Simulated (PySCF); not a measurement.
# Dipole moment and polarisability of `ClCC=C1CC1`

C5H7Cl.
Cartesian coordinates in Å at the GFN2-xTB level; atoms count from 1:
```
atom  x, y, z in Å
Cl1    2.6717    1.2914    1.2487
C2     2.0009    0.1065    0.0679
C3     0.7284    0.6258   -0.5050
C4    -0.4449    0.1187   -0.2092
C5    -1.8964    0.1232   -0.3869
C6    -1.2187   -0.8945    0.5104
H7     2.7692   -0.0172   -0.6949
H8     1.8465   -0.8230    0.6142
H9     0.8130    1.4821   -1.1608
H10   -2.4707    0.9152    0.0721
H11   -2.3022   -0.2121   -1.3310
H12   -1.1684   -1.9213    0.1762
H13   -1.3328   -0.7944    1.5805
```

Level: CAM-B3LYP/def2-SVPD (PySCF), static field, nuclei fixed, core orbitals frozen in the response. The polarisability tensor in these axes (au):

```
x   95.37 12.26  5.41
y   12.26 66.65 -0.29
z    5.41 -0.29 63.70
```

Give the principal values, the mean and the anisotropy Δα = √{½[(α1 − α2)² + (α2 − α3)² + (α1 − α3)²]}.

Principal values 60.41, 64.76 and 100.56 au; mean 75.24 au = 11.15 Å³ = 12.41 × 10⁻⁴⁰ C²·m²/J; Δα = 38.17 au (51 % of the mean).

What is the dipole moment, and where does it point?

(-1.59, -1.50, -1.25) D, 2.52 D in size, pointing from the negative to the positive side. Measured along this direction, the outermost atoms are Cl1 at the negative end and H11 at the positive end.

What molar refraction does this α imply?

Lorentz–Lorenz: R = (4π/3)N_A α = 2.5225 cm³/(mol·Å³) × 11.15 Å³ = 28.1 cm³/mol, in the limit of long wavelengths.

Rayleigh depolarisation ratio (linearly polarised light, static tensor)?

ρ = 3Δα²/(45ᾱ² + 4Δα²) = 4370.4/(254760 + 5827.2) = 0.0168.

Along which axes do the principal values lie, and how far do the nuclei extend along each?

Largest value along (0.93, 0.34, 0.13), where the nuclei span 5.49 Å; middle along (0.12, -0.63, 0.77), 3.29 Å; least along (-0.34, 0.70, 0.62), 2.93 Å. The response follows the extents in order.

Find the Langevin capture rate constant for NH4+ (18.034 u) meeting this molecule (102.024 u), k = 2.342 × 10⁻⁹ cm³/s × √(α in Å³ / reduced mass in u).

The reduced mass is 15.33 u, so k = 2.00 × 10⁻⁹ cm³/s. The formula leaves out the permanent dipole, which adds to the capture rate.

Geometry: GFN2-xTB, one conformer, isolated molecule.

The run behind these numbers computed excited states as well. Hardware: an Arm Neoverse V1 with one thread, on a shared host. Cost: 28 s, 0.77 GiB resident at most.
